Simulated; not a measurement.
The same path of C2H4Na (7 atoms, charge 1, multiplicity 1) was run twice with different band settings. Lost on the way: C1–H6. Made: C1–Na3, C2–H6.

The calculation used RKS BHLYP-D4/6-31G*.

Relaxed end points:

```xyz
7
Properties=species:S:1:pos:R:3
C -0.644 0.258 -0.296
C 0.702 -0.076 0.103
Na 1.672 -2.174 0.900
H -1.298 -0.572 -0.539
H -0.780 1.109 -0.961
H -0.964 0.625 0.710
H 1.311 0.830 0.084
```

```xyz
7
Properties=species:S:1:pos:R:3
C -0.500 0.027 -0.565
C 0.135 0.569 0.474
Na 1.188 -1.942 0.298
H -1.448 -0.478 -0.448
H -0.138 0.149 -1.576
H -0.273 0.524 1.473
H 1.036 1.151 0.345
```

Common settings: spring 5.0 eV/Å²; optimiser quadratic models (default); start path through a guess of the saddle point; force threshold 0.05 eV/Å; iteration limit 60; end points relaxed.

| run | movable images | climbing image |
| --- | --- | --- |
| 1 | 9 | yes |
| 2 | 8 | no |

(1) What does each run give, and how far can it be trusted?

Answers

(1) Run 1: converged after 12 iterations, highest image 0.134 eV above the first end. A vibrational analysis at the climbing image gives one clearly imaginary mode, 847i cm⁻¹: a first-order saddle point.
Run 2: converged after 13 iterations, highest image 0.134 eV above the first end. No image climbed, so the highest image needn't sit at the top of the path.
The orbitals stay closed-shell, which can raise the energy where a bond breaks towards radicals; this wasn't checked here. Limits of this set-up: the dipole of an ion depends on the origin.

Wall times: BHLYP-D4/6-31G* relaxation (2 runs, 7 atoms), 46 to 47 s each; BHLYP-D4/6-31G* vibrational analysis, 92 s; BHLYP-D4/6-31G* path search (2 runs, 7 atoms), 5.8 to 6.1 min each. They ran on one thread of Arm Neoverse N1. Launch command: `dft run input.yaml --threads 1 --pin off --max-ram 2048MiB --backend cpu --events-out ev --progress --plain --runs-dir out`. This isn't a like-for-like benchmark. The hosts were shared, and the program was a development build.
